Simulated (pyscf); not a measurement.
## Routes from HP=GaH + water (H₂O)

Candidate steps break at most two bonds and form at most two. Each was searched with GFN2-xTB (tblite) first. Single points on ωB97X-D3(BJ)/def2-SVP structures (PySCF, gas phase). Energies: ωB97M-D3(BJ)/def2-TZVP, kcal/mol, from the separated reactants, singlet surface; ΔG‡ with ideal gas, 1 atm, RRHO with modes under 100 cm⁻¹ raised to 100, one conformer, R ln 2 for chiral ones without a mode under 150 cm⁻¹.

```tsv
products	type	ΔE‡	ΔE	ΔG‡ 298 K	ΔG‡ 900 K	ν‡ (cm⁻¹)
HO–GaH–PH₂	addition across a multiple bond or ene-type step	-1.7	-44.1	6.3	26.3	1361i
HO–Ga=PH + H₂	four-centre exchange	18.5	-8.6	27.2	47.7	1408i
```

Row 1: On the reactant side the descent ends in an adduct with a Ga–O contact, 15.4 kcal/mol under the separated species and 12.7 kcal/mol under the saddle at ωB97X-D3(BJ)/def2-TZVP. Row 2: On the reactant side the descent ends in an adduct with a Ga–O contact, 15.4 kcal/mol under the separated species and 33.8 kcal/mol under the saddle at ωB97X-D3(BJ)/def2-TZVP. 

Candidates for which no direct saddle was found, with how the search ended (this doesn't prove that none exists):
- HO–PH–GaH₂: search ended without exactly one imaginary mode

Plain bond fissions and candidates not yet searched are not listed, and one of them may be faster. Each barrier is that of the saddle found; lower ones may exist. Elements up to Kr have no core potential and no relativistic terms here.
